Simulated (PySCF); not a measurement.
## One molecule, a ladder of functionals, a line

Molecule: `C#C[C@H](F)Cl`, C3H2ClF.

Numbering as in the mapped SMILES `[CH:1]#[C:2][C@H:3]([F:4])[Cl:5]`; H(Xn) means a hydrogen on atom n.

GIAO shieldings (ppm, equivalent atoms averaged) in PySCF 2.14 on the PBE0-D3(BJ)/def2-SVP geometry, basis pcSseg-2, gas phase, non-relativistic:

| functional | exact exchange (%) | σ(C3) | σ(C2) | σ(C1) | σ(F4) |
| --- | --- | --- | --- | --- | --- |
| BLYP | 0 | 73.9 | 92.3 | 93.3 | 293.8 |
| BP86 | 0 | 79.0 | 95.8 | 94.9 | 298.3 |
| PBE | 0 | 79.1 | 95.4 | 94.7 | 297.1 |
| PBE0 | 25 | 88.6 | 101.2 | 96.3 | 317.9 |
| mPW1PW91 | 25 | 87.9 | 101.0 | 96.0 | 318.6 |
| BHandHLYP | 50 | 92.9 | 103.8 | 96.4 | 331.1 |
| HF | 100 | 110.1 | 116.0 | 101.3 | 357.4 |

Question: Fit each shielding as a line in the percentage of exact exchange.

Answer: σ(C3) = 78.1 + 0.32 x (rms 2.1 ppm); σ(C2) = 94.8 + 0.21 x (rms 1.3 ppm); σ(C1) = 94.2 + 0.07 x (rms 0.7 ppm); σ(F4) = 298.7 + 0.62 x (rms 3.2 ppm). The functionals also differ in their semilocal parts, which the line can't hold; Hartree–Fock has no correlation at all.

Question: What does the line predict for B3LYP (20 %), and what does the run give?

Answer: σ(C3): 84.5 predicted, 82.0 computed; σ(C2): 99.0 predicted, 97.0 computed; σ(C1): 95.6 predicted, 94.3 computed; σ(F4): 311.1 predicted, 311.2 computed ppm.

Wall time of the runs with 7 atoms in the input: HF/pcSseg-2 NMR shielding, 8 s; PBE0/pcSseg-2 NMR shielding, 13 s; B3LYP/pcSseg-2 NMR shielding, 13 s; BHandHLYP/pcSseg-2 NMR shielding, 15 s; PBE/pcSseg-2 NMR shielding, 20 s; BLYP/pcSseg-2 NMR shielding, 22 s; BP86/pcSseg-2 NMR shielding, 22 s. They ran on one thread (processor not recorded). This isn't a like-for-like benchmark.
